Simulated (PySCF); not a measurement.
Partners of acetylene

Gas-phase complexes of acetylene, each in one structure from a short search with a few starts, optimised by PBE0-D3(BJ)/def2-SVPD or PBE0-D3(BJ)/def2-TZVPD; other ways of binding may lie lower. Energies in kcal/mol, wB97M-D3(BJ)/def2-TZVPD, counterpoise-corrected (PySCF): interaction is complex less parts frozen as they stand in it, binding adds what it costs to deform them. Contacts are written partner···acetylene; electrostatic, Pauli and orbital are terms of the uncorrected same energy, whose rest is dispersion or correlation.

1 other partner is left out, for which the search missed the form known or expected to bind best.

Frequency runs check only 1 of the 5 structures; these show no clear imaginary mode. 2 further partners within 0.25 kcal/mol of a listed one are not ranked.

Q: Order these partners of acetylene by binding energy, strongest first: carbon disulfide, methanol, BeF2, methane, methylamine.

A: BeF2 (-9.2), methylamine (-4.1), methanol (-3.2), carbon disulfide (-1.0), methane (-0.5).
```json
{"partner": "BeF2", "contact": "Be···C", "distance (Å)": "2.22", "binding": "-9.2", "interaction": "-16.3", "electrostatic": "-26.6", "Pauli": "30.8", "orbital": "-19.6"}
{"partner": "methylamine", "contact": "N···H", "distance (Å)": "2.14", "binding": "-4.1", "interaction": "-4.4", "electrostatic": "-8.0", "Pauli": "8.0", "orbital": "-3.4"}
{"partner": "methanol", "contact": "O···H", "distance (Å)": "2.15", "binding": "-3.2", "interaction": "-3.3", "electrostatic": "-5.1", "Pauli": "4.5", "orbital": "-1.8"}
{"partner": "carbon disulfide", "contact": "S···C", "distance (Å)": "3.83", "binding": "-1.0", "interaction": "-1.0", "electrostatic": "-0.7", "Pauli": "1.1", "orbital": "-0.3"}
{"partner": "methane", "contact": "H···C", "distance (Å)": "2.99", "binding": "-0.5", "interaction": "-0.5", "electrostatic": "-0.5", "Pauli": "0.6", "orbital": "-0.2"}
```

Timing: 8 timed runs behind this (inputs of 6 to 11 atoms) took 11 s to 7.9 min of wall time each (median 31 s), on one thread of various Arm Neoverse and Intel Xeon processors. The hosts were shared with other jobs.
